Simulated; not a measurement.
Reaction (substitution at a C–C bond): `C=COCC` + CH₃OH → `C=COCOC` + CH₄

Calculated with an electronic-structure code (gas phase, PBE0-D4/def2-TZVP geometries, no zero-point term in ΔE). CCSD(T)/CBS adds triple-zeta CCSD(T) − MP2 to the extrapolated MP2 energy (def2 sets, frozen cores). This one scheme is used for every species. Functionals use def2-TZVPP. One conformer a species, not always the lowest.

(1) Is it downhill or uphill in electronic energy at CCSD(T)/CBS, and by how much? (An estimate is asked.)

(2) What do these levels give: r2SCAN-D4, ωB97M-V, PBE0, HF/def2-TZVPP, CCSD(T)/def2-TZVPP, MP2/def2-QZVPP? (An estimate is asked.)

Largest T1 diagnostic among the species: 0.012.

Results:

(1) The calculation gave: Uphill: ΔE = +7.4 kJ/mol.

(2) The program gave: r2SCAN-D4 0.3, ωB97M-V 3.0, PBE0 6.8, HF/def2-TZVPP 1.0, CCSD(T)/def2-TZVPP 3.3, MP2/def2-QZVPP 9.6 kJ/mol.

Wall times of runs on species here: CCSD(T)/def2-QZVPP single point (2 runs), 4.8 to 87 s each. They ran on 2 threads (processor not recorded). Development build of the program.
